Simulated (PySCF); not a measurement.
An unknown is described by computed data only.

Formula: C4H3ClS.

* 13C NMR: chemical shifts (computed TMS as zero) by class: 145.5 (1 C), 131.3 (1 C), 131.1 (1 C), 130.9 (1 C) ppm [GIAO PBE0/pcSseg-1]
* 1H NMR: chemical shifts (computed TMS as zero) by class: 6.96 (1 H), 6.96 (1 H), 6.91 (1 H) ppm [GIAO PBE0/pcSseg-1]
* NMR, other nuclei: isotropic shieldings of nuclei other than C and H, by class: 255 (1 S), 752 (1 Cl) ppm [GIAO PBE0/pcSseg-1]
* Dipole: 1.60 D [PBE0/pcSseg-1]
* Rotational structure: rotational constants A, B, C: 5.382, 1.872, 1.389 GHz [PBE0-D3(BJ)/def2-SVP]

The electronic properties come from PySCF, for the isolated species, density fitting. Levels stand in brackets. Geometry: PBE0-D3(BJ)/def2-SVP; no solvent, vibrations or thermal averaging. NMR values are class means; diastereotopic atoms form classes of their own.

Task: Give a SMILES that accounts for the data.

Result: Numbering: `[Cl:1][c:2]1[cH:3][cH:4][cH:5][s:6]1`. Its formula, C4H3ClS, gives 3 degrees of unsaturation: 1 ring and 2 π bonds in the structure found (Kekulé form). 4 carbons fall into 4 classes; from least to most shielded: aromatic C–Cl carbon [C2] (145.5 ppm), aromatic CH next to a ring sulfur [C5] (131.3 ppm), aromatic CH carbon [C3] (131.1 ppm), aromatic CH carbon [C4] (130.9 ppm). Hydrogen classes from least to most shielded: 1 H on an aromatic CH carbon, C4 (6.96 ppm), 1 H on an aromatic CH carbon, C3 (6.96 ppm), 1 H on an aromatic CH next to a ring sulfur, C5 (6.91 ppm). The other shieldings belong to: 255 ppm, thiophene-type sulfur [S6]; 752 ppm, aryl chlorine [Cl1]. The optimised geometry has point group Cs and is an asymmetric top. Structure: 2-chlorothiophene, `s1cccc1Cl`. Computed isomers that give other values at the same levels: `Clc1ccsc1` (13C chemical shifts (computed TMS as zero) by class: 136.5 (1 C), 133.2 (1 C), 132.9 (1 C), 127.7 (1 C) ppm). The assignments are read from this structure; whether some other isomer fits the data as well wasn't checked.

Wall-clock times with 9 atoms in the input: PBE0/pcSseg-1 NMR shielding (2 runs), 12 to 14 s each; PBE0-D3(BJ)/def2-SVP geometry optimisation, 25 s. They ran on one thread of Intel Xeon at 2.3 GHz (where recorded). Each time covers all that its run computed. Some hosts were shared with other jobs.
